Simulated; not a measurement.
Isomers of C₄H₆F₂, relaxed with PBE0-D4/def2-TZVP; electronic energies, one conformer each and not always the lowest. Functionals use def2-TZVPP; CBS adds triple-zeta CCSD(T) − MP2 to the MP2 limit of def2-TZVPP and def2-QZVPP.

**Question.** Order them by energy at frozen-core CCSD(T)/CBS, lowest first. (Best estimate.)
A. `C/C=C/C(F)F`
B. `C[C@@]1(F)C[C@H]1F`
C. `F[C@H]1C[C@@H](F)C1`
D. `C/C(F)=C/CF`

**Answer.** A (0.0 kJ/mol), D (18.8 kJ/mol), C (31.3 kJ/mol), B (65.4 kJ/mol).

**Question.** How do HF/CBS(def2), PBE0-D4, B3LYP-D4, B3LYP place them (kJ/mol, against `C/C=C/C(F)F`)? (Estimate.)

**Answer.** The program gave:
```csv
isomer,HF/CBS(def2),PBE0-D4,B3LYP-D4,B3LYP
`F[C@H]1C[C@@H](F)C1`,47.6,19.3,42.1,44.4
`C/C(F)=C/CF`,22.6,15.2,14.3,14.3
`C[C@@]1(F)C[C@H]1F`,79.5,49.3,68.7,70.5
```

B3LYP here is the variant with VWN-RPA as its local correlation; programs differ in this.

Wall-clock times of runs on species here: CCSD(T)/def2-TZVPP single point (4 runs), 5.3 to 8.3 min each. They ran on 4 threads of Arm Neoverse N1 or Arm Neoverse V1. Shared hosts; development build.
